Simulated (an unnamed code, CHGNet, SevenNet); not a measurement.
Chalcopyrite AgGaS2: properties by level of theory

```csv
level (code),lattice constant a (Å),lattice parameter c (Å)
CHGNet-r²SCAN,…,…
SevenNet-0,5.774,10.633
PBE (unnamed code),5.774,…
r²SCAN (unnamed code),…,10.389
```

**Question.** What belongs in the gaps?

**Answer.** 
- CHGNet-r²SCAN, lattice constant a (Å): 5.803
- CHGNet-r²SCAN, lattice parameter c (Å): 10.193
- PBE (unnamed code), lattice parameter c (Å): 10.622
- r²SCAN (unnamed code), lattice constant a (Å): 5.757

The unnamed code's density-functional and Hartree–Fock values are scalar-relativistic unless marked +SOC, with PAW data made under PBE.
